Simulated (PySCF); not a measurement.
Can point charges reproduce the dipole moment of 1,1-difluoro-2-chlorocyclopropane (`FC1(F)C[C@H]1Cl`)?

Coordinates (PBE0-D3(BJ)/def2-TZVP, Å) and charges (e) from the PBE0/pcSseg-2 density (PySCF):

```tsv
atom	x	y	z	Mulliken	IAO	Hirshfeld	ESP-fitted
F1	0.420	0.351	1.818	-0.2422	-0.2746	-0.0870	-0.1801
C2	-0.100	-0.281	0.766	+0.4385	+0.5797	+0.1552	+0.4499
F3	-0.685	-1.421	1.161	-0.2544	-0.2865	-0.0927	-0.2006
C4	-0.691	0.502	-0.335	-0.1290	-0.3448	-0.1066	-0.3745
C5	0.610	-0.271	-0.531	-0.0066	-0.1892	-0.0444	-0.2092
Cl6	2.114	0.579	-0.711	-0.1135	-0.0402	-0.0293	-0.0709
H7	-0.606	1.578	-0.254	+0.1017	+0.1875	+0.0677	+0.1960
H8	-1.572	0.123	-0.836	+0.0917	+0.1815	+0.0712	+0.1858
H9	0.560	-1.178	-1.120	+0.1138	+0.1866	+0.0661	+0.2035
```

Q: What dipole does each set of charges give (1 e·Å = 4.803 D), and what does the density give?

A: The full density gives (-1.39, 0.12, -1.71) D, 2.21 D in size; dipole vectors point from the negative to the positive end.

```
    scheme     μx    μy     μz  size (D)  share of the full size (%)  angle to the full dipole (°)
  Mulliken  -1.29  0.30  -2.41      2.75                         125                            12
       IAO  -1.12  0.49  -2.65      2.92                         132                            17
 Hirshfeld  -0.58  0.18  -1.04      1.21                          55                            12
ESP-fitted  -1.44  0.07  -1.74      2.25                         102                             1
```

Q: Which set comes closest?

A: Length of the difference vector: ESP-fitted 0.07 D, Mulliken 0.74 D, IAO 1.05 D, Hirshfeld 1.05 D. Closest: ESP-fitted. ESP charges are fitted to the potential around the molecule, whose slowest-falling term is the dipole's. 

Q: What is left for the Hirshfeld atoms' own dipoles?

A: The Hirshfeld atoms' densities add up to the full density, so μ = Σ q r + Σ (atomic dipoles). The atomic dipoles sum to (-1.39, 0.12, -1.71) − (-0.58, 0.18, -1.04) = (-0.81, -0.06, -0.67) D, 1.05 D in size.

Q: With the origin at the mean of the coordinates, (0.006, -0.002, -0.005) Å, which are the largest single terms, by size, of the Hirshfeld dipole along the direction of the full one?

A: F1 +0.69, H8 +0.56, C2 -0.41, C4 -0.37, F3 +0.24 D; all 9 atoms together +1.18 D. The single terms depend on the origin, their sum doesn't.

Q: Give the size of the full dipole in other units.

A: 2.21 D = 0.868 au = 0.459 e·Å = 7.36 × 10⁻³⁰ C·m.

Geometry: PBE0-D3(BJ)/def2-TZVP; no solvent, vibrations or thermal averaging.

The PBE0/pcSseg-2 NMR shielding run behind this (9 atoms in its input) needed 76 s of wall time on 2 threads of Intel Xeon at 2.5 GHz, with a peak memory of 2 GiB. The host was shared with other jobs, which can slow a run.
